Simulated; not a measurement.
**Worked example: correlation energy of BCl₂, doublet**

Geometry: that of the BCl2, quartet, kept fixed.

```xyz
3

B     0.0000   -1.1301    0.0000
Cl    0.0000    0.1723   -1.2955
Cl    0.0000    0.1723    1.2955
```

Basis cc-pVDZ. Only valence electrons are correlated (noble-gas cores frozen), which leaves 17 electrons in 39 orbitals. Prefix R: restricted or restricted open-shell reference; prefix U: unrestricted.

Full CI isn't at hand for all of this; UCCSDT(Q) serves as the reference, and is uncertain by about the last step of the cluster series.

Runs differ by some tens of microhartree through their thresholds and, for an open shell, their frozen cores, so steps under 0.03 kcal/mol mean nothing.

| level | total energy (hartree) |
| --- | --- |
| UHF | -943.656826 |
| UMP2 | -943.987015 |
| UCCSD | -944.015121 |
| UCCSD(T) | -944.025638 |
| UCCSDT | -944.026732 |
| UCCSDT(Q) | -944.027611 |

Q: What is the correlation energy at UCCSDT(Q), and what share of it do UMP2 and UCCSDT recover?

A: E(corr) = -944.027611 − (-943.656826) = -0.370785 hartree = -10.090 eV. UMP2: -0.330189 / -0.370785 = 89.05 %. UCCSDT: -0.369906 / -0.370785 = 99.76 %.

Q: By how many kcal/mol does UCCSD(T) miss UCCSDT(Q) (1 hartree = 627.509 kcal/mol), and which steps make up the rest?

A: -944.025638 − (-944.027611) = 0.001973 hartree = 1.24 kcal/mol. Steps: UCCSDT − UCCSD(T) = -0.69, UCCSDT(Q) − UCCSDT = -0.55 kcal/mol. Differences between like states or geometries often cancel part of this.

Cost: 126 of the runs behind this (inputs of 3 atoms) took 0.39 to 92 s of wall time each (median 4.5 s), on one thread of Arm Neoverse V2. For example: CCSD(T)/cc-pVDZ (14 runs), 3.6 to 24 s each; CCSDT(Q)/cc-pVDZ (12 runs), 36 to 92 s each. Launch command: `dft run in.yaml --threads 1 --pin off --events-out ev --progress --plain --max-ram 2393MiB`. Each time covers all that its run computed. The hosts were shared, so the times are rough. The program was a development build.
